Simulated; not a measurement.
Input file for the program: R-SVWN5/def2-TZVPP on CH2O (SMILES C=O).

Input:
```yaml
crystal:
  periodic: [false, false, false]
  atoms:
    - {symbol: C, position_ang: [-0.00586292, 0.00059870, 0.00001890]}
    - {symbol: O, position_ang: [1.18678857, -0.12118788, -0.00369973]}
    - {symbol: H, position_ang: [-0.49509527, 0.99418926, 0.00304429]}
    - {symbol: H, position_ang: [-0.68583039, -0.87360009, 0.00063654]}
basis:
  gaussian:
    orbitals: def2-TZVPP
hamiltonian:
  xc: {name: SVWN5}
scf: {lower_state_search: off}
```

The log:

```
WARN dft: RAYON_NUM_THREADS=2 ignored (pool sized by the plan → 2); use --threads N
Functional definition: SVWN5
these checks for a lower state are left out or cut short: stability, starts, cluster_reference, orbital_swaps, neighbouring_geometries, increment
integrals: 0.01 GiB planned
449 factors; their error is unknown
mean field: 0.16 GiB planned
mean field evaluation 1: about -3088.2918 eV, gradient 4.6e1 eV
mean field evaluation 2: about -3076.2546 eV, gradient 9.1e1 eV
mean field evaluation 4: about -3092.2957 eV, gradient 3.9e0 eV
mean field evaluation 8: about -3092.3200 eV, gradient 7.6e-2 eV
mean field -3092.32003748 eV, -113.6406653277 hartree, gradient 1.2e-6 eV, S^2 0.000000; 0 other end points of the search recorded, 0 dependent functions left out
reference -3092.32006350 eV, -113.6406662839 hartree; 8, 8 occupied and 82, 82 virtual orbitals, 449 factors
Total energy: -3092.32006350 eV, -113.6406662839 hartree
Checks for a lower state left out: stability, starts, cluster_reference, orbital_swaps, neighbouring_geometries, increment
```

The calculation finished and met its thresholds.

Cost: roughly 0.24 core-seconds.
